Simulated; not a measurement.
Two isomers of C4H6F2: A = `F[C@H]1C[C@@H](F)C1`, B = `F[C@@H]1CC[C@H]1F`.

Program: an electronic-structure code. Geometries: PBE0-D4/def2-TZVP. ΔE: electronic, gas phase. CBS: MP2 limit from def2 TZ/QZ plus the TZ coupled-cluster correction, frozen cores. DFT in def2-TZVPP. B3LYP here is the variant with VWN-RPA as its local correlation; programs differ in this.

(1) Which is lower in electronic energy at CCSD(T)/CBS, and by how much? (An estimate is asked.)

(2) Give E(B) − E(A) in kcal/mol with PBE0-D4, CCSD/def2-TZVPP, ωB97M-V, MP2/def2-TZVPP, B3LYP, r2SCAN-D4, B3LYP-D4. (Best estimate.)

Largest T1 diagnostic: 0.011.

Answers

(1) The program gave: B, by 0.3 kcal/mol. So small a gap doesn't settle the order.

(2) Computed: PBE0-D4 -0.3, CCSD/def2-TZVPP -0.5, ωB97M-V -0.2, MP2/def2-TZVPP -0.6, B3LYP -0.1, r2SCAN-D4 -0.3, B3LYP-D4 -0.2. None reverses the order clearly.

Wall times of runs on species here (12 atoms): B97M-V/def2-TZVPP single point, 2.8 s; CCSD(T)/def2-TZVPP single point (2 runs), 78 s to 8.3 min each. They ran on 4 threads of AMD EPYC 9R45 or Arm Neoverse N1. The hosts were shared, and the program was a development build.
